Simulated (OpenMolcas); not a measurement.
**A workflow on singlet CH+**

Wanted: the energy (UHF/6-31G**), then the energy (CASSCF(2,2)/6-31G**), then a single-point energy (CASPT2(2,2)/6-31G**), then the energy (NEVPT2(2,2)/6-31G**), then the energy (MRCI(2,2)/6-31G**) of singlet CH+. 

The calculation is run with OpenMolcas 26.06.

## (1) The system as given

The species is CH+ (2 atoms), typed as a singlet with charge +1. SMILES of the parent species: `[CH]`. Geometry: relaxed at GFN2-xTB. That shape belongs to the parent species and isn't relaxed for this state.

Bond lengths: C1–H2 1.114 Å.

## (2) A single-point energy at UHF/6-31G(d,p) (spherical functions) (run 1)

Input file input.xyz:

```xyz
2

C      0.000000     0.000000     0.000000
H      0.000000     0.000000     1.114340
```

Input file step1.input:

```
&GATEWAY
  BasLib=$CurrDir
  Coord=input.xyz
  Basis=6-31Gss
  Group=NoSym

&SEWARD

&SCF
  UHF
  Charge=1
  Scramble=0.25
  PrOrbitals=1 1
```

The basis set 6-31G** is read from a file made from the Basis Set Exchange's data (not shown).

The run is started by

```sh
$ export MOLCAS_MEM=1860
$ pymolcas step1.input > step1.log
```

What it wrote:

```text
--- Start Module: gateway ---

                                              &GATEWAY

                       available to each process: 1.9 GB of memory, 1 thread

 Basis Set     1 Label: C.6-31GSS
 Basis set is read from library:.
 basistype.tbl is not found

 Basis Set     2 Label: H.6-31GSS
 Basis set is read from library:.
 basistype.tbl is not found

++    Symmetry information:
      ---------------------

                    Character Table for C1

[... 137 lines left out ...]
++ Convergence information
[... 25 lines left out ...]
       Convergence after  15 Iterations
[... 4 lines left out ...]
 *                                                       Final Results                                                       *
[... 84 lines left out ...]
      Dipole Moment (debye):
[... 13 lines left out ...]
--- Stop Module: scf /rc=_RC_ALL_IS_WELL_ ---

.##################.
.# Happy landing! #.
.##################.

    Timing: Wall=0.95 User=0.67 System=0.27
```

Wall time 1.1 s (1 thread of Intel Xeon 6975P-C (Granite Rapids), shared host); peak memory 0.37 GiB.

## (3) A single-point energy at CASSCF(2,2)/6-31G(d,p) (spherical functions) (run 2)

input.xyz is that of step 2.

Input file step2.inp:

```
* CH CASSCF
>>> EXPORT MOLCAS_PRINT=2

&GATEWAY
 BasLib
 $CurrDir
 Coord
 input.xyz
 Basis
 6-31Gss
 Group
 NoSym

&SEWARD

&RASSCF
 FileOrb
 $CurrDir/step1.UnaOrb
 Spin
 1
 Nactel
 2 0 0
 Inactive
 2
 Ras2
 2
 OrbListing
 Nothing
```

The basis set 6-31G** is read from a file made from the Basis Set Exchange's data (not shown).

The run is started by

```sh
$ export MOLCAS_MEM=1860
$ pymolcas step2.inp > step2.log
```

What it wrote:

```text
--- Start Module: gateway ---

                                              &GATEWAY

                       available to each process: 1.9 GB of memory, 1 thread

 Basis Set     1 Label: C.6-31GSS
 Basis set is read from library:.
 basistype.tbl is not found

 Basis Set     2 Label: H.6-31GSS
 Basis set is read from library:.
 basistype.tbl is not found

++    Symmetry information:
      ---------------------

                    Character Table for C1

[... 173 lines left out ...]
      Convergence after 13 iterations
[... 12 lines left out ...]
      conf/sym  11     Coeff  Weight
[... 14 lines left out ...]
      RASSCF energy for state  1                    -37.92249756
[... 42 lines left out ...]
      Dipole Moment (debye):
[... 13 lines left out ...]
      Average orbitals are written to the RASORB file
      Natural orbitals for root   1 are written to the RASORB.1 file
      Spin density orbitals for root   1 are written to the SPDORB.1 file

--- Stop Module: rasscf /rc=_RC_ALL_IS_WELL_ ---

.##################.
.# Happy landing! #.
.##################.

    Timing: Wall=0.92 User=0.66 System=0.25
```

Run time: 1.1 s. Hardware: 1 thread of Intel Xeon 6975P-C (Granite Rapids), shared host; peak memory 0.37 GiB.

## (4) A single-point energy at CASPT2(2,2)/6-31G(d,p) (spherical functions) (run 3)

input.xyz is that of step 3.

Input file step3.input:

```
&GATEWAY
  BasLib = $CurrDir
  Coord = input.xyz
  Basis = 6-31Gss
  Group = NoSym

&SEWARD

&RASSCF
  FileOrb = $CurrDir/step2.RasOrb
  Spin = 1
  Nactel = 2 0 0
  Inactive = 2
  Ras2 = 2
  OrbListing = Nothing

&CASPT2
  Imaginary = 0.1
  Frozen = 1
```

The basis set 6-31G** is read from a file made from the Basis Set Exchange's data (not shown).

The run is started by

```sh
$ export MOLCAS_MEM=1860
$ pymolcas step3.input > step3.log
```

What it wrote:

```text
--- Start Module: gateway ---

                                              &GATEWAY

                       available to each process: 1.9 GB of memory, 1 thread

 Basis Set     1 Label: C.6-31GSS
 Basis set is read from library:.
 basistype.tbl is not found

 Basis Set     2 Label: H.6-31GSS
 Basis set is read from library:.
 basistype.tbl is not found

++    Symmetry information:
      ---------------------

                    Character Table for C1

[... 180 lines left out ...]
      Note: transformation to natural orbitals
[... 12 lines left out ...]
      *                                                    Final results                                                     *
[... 20 lines left out ...]
      Von Neumann Entropy (Root   1) =  0.24109
[... 97 lines left out ...]
      Imaginary shift                            0.10
[... 52 lines left out ...]
      Reference weight:           0.98149
[... 17 lines left out ...]
   (Skipping property calculation,
    use PROP keyword to activate)
--

  Total CASPT2 energies:
::    CASPT2 Root  1     Total energy:    -37.97663979

  A NEW JOBIPH FILE NAMED 'JOBMIX' IS PREPARED.
********************************************************************************
--- Stop Module: caspt2 /rc=_RC_ALL_IS_WELL_ ---

.##################.
.# Happy landing! #.
.##################.

    Timing: Wall=1.02 User=0.69 System=0.31
```

It took 1.2 s on 1 thread of Intel Xeon 6975P-C (Granite Rapids), shared host; peak memory 0.37 GiB.

## (5) A single-point energy at NEVPT2(2,2)/6-31G(d,p) (spherical functions) (run 4)

input.xyz is that of step 4.

Input file step4.input:

```
&GATEWAY
 BasLib = $CurrDir
 Coord = input.xyz
 Basis = 6-31Gss
 Group = NoSym

&SEWARD

&RASSCF
 FileOrb = $CurrDir/step2.RasOrb
 Spin = 1
 Nactel = 2 0 0
 Inactive = 2
 Ras2 = 2
 OrbListing = Nothing

&CASPT2
 SC-NEVPT2
 Frozen = 1
```

The basis set 6-31G** is read from a file made from the Basis Set Exchange's data (not shown).

The run is started by

```sh
$ export MOLCAS_MEM=1860
$ pymolcas step4.input > step4.log
```

What it wrote:

```text
--- Start Module: gateway ---

                                              &GATEWAY

                       available to each process: 1.9 GB of memory, 1 thread

 Basis Set     1 Label: C.6-31GSS
 Basis set is read from library:.
 basistype.tbl is not found

 Basis Set     2 Label: H.6-31GSS
 Basis set is read from library:.
 basistype.tbl is not found

++    Symmetry information:
      ---------------------

                    Character Table for C1

[... 180 lines left out ...]
      Note: transformation to natural orbitals
[... 15 lines left out ...]
++    Final optimization conditions:
[... 61 lines left out ...]
      Natural orbitals for root   1 are written to the RASORB.1 file
[... 93 lines left out ...]
      Reference energy:         -37.9224975619
[... 18 lines left out ...]
      Reference weight:           0.98442
[... 1 line left out ...]
      Contributions to the SC-NEVPT2 correlation energy
      Active & Virtual only:         -0.0121512531
      One Inactive Excited:          -0.0126248335
      Two Inactive Excited:          -0.0253890561

   (Skip denominator check etc. with SC-NEVPT2 wavefunction)

   (Skipping property calculation,
    use PROP keyword to activate)
--

  Total SC-NEVPT2 energies:
::    SC-NEVPT2 Root  1     Total energy:    -37.97266270

  A NEW JOBIPH FILE NAMED 'JOBMIX' IS PREPARED.
********************************************************************************
--- Stop Module: caspt2 /rc=_RC_ALL_IS_WELL_ ---

.##################.
.# Happy landing! #.
.##################.

    Timing: Wall=1.26 User=0.89 System=0.36
```

Run time: 1.4 s. Hardware: 1 thread of Intel Xeon 6975P-C (Granite Rapids), shared host; peak memory 0.37 GiB.

## (6) The energy at MRCI(2,2)/6-31G(d,p) (spherical functions) (run 5)

input.xyz is that of step 5.

Input file step5.input:

```
* CH MRCI
>>> EXPORT MOLCAS_PRINT=2

&GATEWAY
 BasLib=$CurrDir
 Coord=input.xyz
 Basis=6-31Gss
 Group=NoSym

&SEWARD

&RASSCF
 FileOrb=$CurrDir/step2.RasOrb
 Spin=1
 Nactel=2 0 0
 Inactive=2
 Ras2=2
 OrbListing=Nothing

&MOTRA
 LumOrb
 Frozen=1

&GUGA
 Electrons=4
 Spin=1
 Inactive=1
 Active=2
 CIAll=1

&MRCI
 SDCI
```

The basis set 6-31G** is read from a file made from the Basis Set Exchange's data (not shown).

The run is started by

```sh
$ export MOLCAS_MEM=1860
$ pymolcas step5.input > step5.log
```

What it wrote:

```text
--- Start Module: gateway ---

                                              &GATEWAY

                       available to each process: 1.9 GB of memory, 1 thread

 Basis Set     1 Label: C.6-31GSS
 Basis set is read from library:.
 basistype.tbl is not found

 Basis Set     2 Label: H.6-31GSS
 Basis set is read from library:.
 basistype.tbl is not found

++    Symmetry information:
      ---------------------

                    Character Table for C1

[... 185 lines left out ...]
      conf/sym  11     Coeff  Weight
[... 28 lines left out ...]
      Von Neumann Entropy (Root   1) =  0.24109
[... 198 lines left out ...]
      ENERGY CONVERGENCE THRESHOLD  1.00E-08
[... 85 lines left out ...]
          CI CORRELATION ENERGY:    -0.07407126
[... 76 lines left out ...]
  CI State   1     Total energy:    -37.99656882     QDav:     -0.00354115     QACPF:     -0.00172924
[... 151 lines left out ...]
    PROPERTY :ONEHAM 0   COMPONENT:   1
     GAUGE ORIGIN:      0.00000000      0.00000000      0.00000000
             ROOT:       1
       ELECTRONIC:    -53.51597859
          NUCLEAR:      2.84927694
            TOTAL:    -50.66670165

    PROPERTY :FCKINT     COMPONENT:   1
     GAUGE ORIGIN:      0.00000000      0.00000000      0.00000000
             ROOT:       1
       ELECTRONIC:    -24.25760211
          NUCLEAR:      0.00000000
            TOTAL:    -24.25760211

--- Stop Module: mrci /rc=_RC_ALL_IS_WELL_ ---

.##################.
.# Happy landing! #.
.##################.

    Timing: Wall=0.94 User=0.64 System=0.28
```

It took 1.1 s on 1 thread of Intel Xeon 6975P-C (Granite Rapids), shared host; peak memory 0.37 GiB.

## (7) What came out

| quantity | value |
| --- | --- |
| run 1, UHF/6-31G**: total energy | -37.90705 Eh |
| run 1, UHF/6-31G**: HOMO energy | -24.57 eV |
| run 1, UHF/6-31G**: LUMO energy | -8.72 eV |
| run 1, UHF/6-31G**: HOMO–LUMO gap | 15.85 eV |
| run 1, UHF/6-31G**: ⟨S²⟩ | 0.516 |
| run 2, CASSCF(2,2)/6-31G**: total energy | -37.92250 Eh |
| run 3, CASPT2(2,2)/6-31G**: total energy | -37.97664 Eh |
| run 4, NEVPT2(2,2)/6-31G**: total energy | -37.97266 Eh |
| run 5, MRCI(2,2)/6-31G**: total energy | -37.99657 Eh |

⟨S²⟩ (run 1, UHF/6-31G**) is 0.52 where a pure singlet has 0.00: the reference is spin-contaminated.
